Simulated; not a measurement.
Run this with the DFT code, driven from Python and show what comes out.

`methods_c2hfo.py`:
```python
"""C2HFO at several levels of theory."""

import argparse

import dft
from ase import Atoms

parser = argparse.ArgumentParser(description="C2HFO at several levels of theory.")
parser.add_argument("--basis-set", required=True, help="Gaussian basis set")
args = parser.parse_args()

atoms = Atoms(["F", "C", "C", "O", "H"], positions=[
    [-0.6359, -0.8019, 1.5936],
    [-0.2372, -0.3749, 0.4164],
    [0.2142, 0.4945, -0.4103],
    [0.0964, -0.7788, -0.8446],
    [0.6124, 1.3875, -0.7966],
])
geometry = dft.Crystal.molecule_from_ase(atoms)

setup = geometry.calculation().basis(gaussian=args.basis_set)

methods = ["mp2", "ccsd", "ccsd_t"]
batch = dft.Session.batch([setup.correlation(m).input() for m in methods])
reports = sorted(batch.plan().execute().molecular_reports, key=lambda each: each["member"])
print(f"Hartree-Fock reference {reports[0]['reference_energy_ev'] / 27.211386246:.6f} Ha")
best = reports[-1]["free_energy_ev"] - reports[-1]["reference_energy_ev"]
for method, each in zip(methods, reports):
    gained = each["free_energy_ev"] - each["reference_energy_ev"]
    print(f"{method:8s} total {each['free_energy_ev'] / 27.211386246:.6f} Ha  correlation {gained:9.4f} eV  ({100 * gained / best:.1f} % of the last)")
```

`python methods_c2hfo.py --basis-set cc-pVDZ` gives:
```text
Hartree-Fock reference -250.410570 Ha
mp2      total -251.029708 Ha  correlation  -16.8476 eV  (94.5 % of the last)
ccsd     total -251.045136 Ha  correlation  -17.2674 eV  (96.9 % of the last)
ccsd_t   total -251.065633 Ha  correlation  -17.8252 eV  (100.0 % of the last)
```

Total energies depend on the basis set; only differences at equal settings carry meaning. The geometry is a force-field or estimated start, not a minimum of this method, and the basis set is short of its limit. A lower total doesn't mark the better method: functionals have no common bound, and MP2 and coupled cluster aren't variational. Inner cores stay frozen, so this is valence correlation.

Run time: the run behind this (5 atoms in its input) needed 4.4 s of wall time on one thread of Arm Neoverse V1. The host was shared, and the program was a development build.
